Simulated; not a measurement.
System: diamond-structure Ge. Method: Hartree–Fock (plane waves, PAW).

Settings: plane-wave cutoff 460 eV, 8×8×8 k mesh, Fermi–Dirac smearing 0.01 eV, scalar-relativistic PAW data made under PBE.

The cell has the measured lattice: a = b = c = 5.658 Å, α = β = γ = 90.00°.

Q: Estimate the band gap, smallest direct gap on the k points sampled and width of the whole s-p valence band that the calculation returns.

A: 
- band gap = 5.80 eV (on the SCF k mesh) (indirect)
- smallest direct gap on the k points sampled = 6.71 eV
- width of the whole s-p valence band = 17.93 eV

Note: cell and atoms aren't relaxed at this level (pressure 3.7 GPa).

Spin–orbit coupling is not included.
